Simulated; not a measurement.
Reaction: C2H4S (SMILES C1SC1) → C2H3S (SMILES [CH]1CS1, doublet) + H (doublet) (the C-H bond breaks)
Each species at its own B3LYP-D3(BJ)/def2-TZVP minimum.

Total energies in hartree. Radicals and triplets start from unrestricted determinants; spin-orbit coupling is neglected. Cores are frozen in correlated methods. No relativity. For partners of very few electrons the exact lower level stands in for a higher one.

```csv
species,HF/cc-pV(T+d)Z,CCSD(T)/cc-pV(T+d)Z,HF/cc-pV(Q+d)Z,CCSD(T)/cc-pV(Q+d)Z,CCSD(T)/cc-pV(D+d)Z,CCSDT(Q)/cc-pV(D+d)Z
1: C2H4S (SMILES C1CS1),-475.61263,-476.18446,-475.62113,-476.22555,-476.03951,-476.04133
"2: C2H3S (SMILES [CH]1CS1, doublet)",-474.97450,-475.51263,-474.98303,-475.55267,-475.37413,-475.37638
3: H (doublet),-0.49981,-0.49981,-0.49995,-0.49995,-0.49928,-0.49928
```

Work out the bond dissociation energy (electronic) in kJ/mol: take Hartree-Fock from cc-pV(Q+d)Z, extrapolate the CCSD(T) correlation energy as X^-3 (X = 3, 4), and add CCSDT(Q) - CCSD(T) in cc-pV(D+d)Z. 1 hartree = 2625.5 kJ/mol.


Species 1: correlation (64·(-0.60442) - 27·(-0.57183))/37 = -0.62820; step -0.00182; E1 = -475.62113 + (-0.62820) + (-0.00182) = -476.25115
Species 2: correlation (64·(-0.56964) - 27·(-0.53813))/37 = -0.59263; step -0.00225; E2 = -474.98303 + (-0.59263) + (-0.00225) = -475.57791
Species 3: correlation (64·(0.00000) - 27·(0.00000))/37 = 0.00000; step +0.00000; E3 = -0.49995 + (0.00000) + (+0.00000) = -0.49995
-1·E1 +1·E2 +1·E3 = 0.17329 hartree = 455.0 kJ/mol.
